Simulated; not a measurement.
# How the enthalpy of formation of 6H SiC moves with the method

No measured value is used here. Values are static-lattice energies at 0 K, relative to silicon in the diamond structure and graphite.

```
level (code)     value (eV/atom)
---------------  ---------------
LDA              -0.286
PBE                 [?]
PBEsol              [?]
r²SCAN           -0.300
HSE06            -0.279
PBE0             -0.284
```

### Question
Some entries are withheld; supply them.

### Answer

- PBE, value (eV/atom): -0.204
- PBEsol, value (eV/atom): -0.263

Each level is taken at its own relaxed cell. The program's density-functional and Hartree–Fock values are scalar-relativistic unless marked +SOC, with PAW data made under PBE.

6H SiC is a known hexagonal polytype of silicon carbide (space group P6_3mc).
